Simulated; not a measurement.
Black phosphorus was calculated with rVV10 (plane waves, PAW).

Numerical settings: plane-wave cutoff 600 eV, 12×12×8 k mesh (along the axes of the cell as run), Fermi–Dirac smearing 0.01 eV, scalar-relativistic PAW data made under PBE.

Starting structure:

```xyz
4
Lattice="1.6550 -5.2400 0.0000 1.6550 5.2400 0.0000 0.0000 0.0000 4.3800" Properties=species:S:1:pos:R:3 pbc="T T T"
P      1.6550     4.1742     4.0270
P      1.6550     1.0658     1.8370
P      1.6550    -1.0658     2.5430
P      1.6550    -4.1742     0.3530
```

**Question.** Into what structure does the relaxation of cell and atoms lead at this level, with the symmetry of the start kept?

**Answer.** The volume rises by 7.5 %; final space group Cmce.
```xyz
4
Lattice="1.6725 -5.3879 0.0000 1.6725 5.3879 0.0000 0.0000 0.0000 4.5327" Properties=species:S:1:pos:R:3 pbc="T T T"
P      1.6725     4.3109     4.1497
P      1.6725     1.0770     1.8833
P      1.6725    -1.0770     2.6494
P      1.6725    -4.3109     0.3830
```

Note: at this level the gap on the k mesh is only about 0.05 eV.
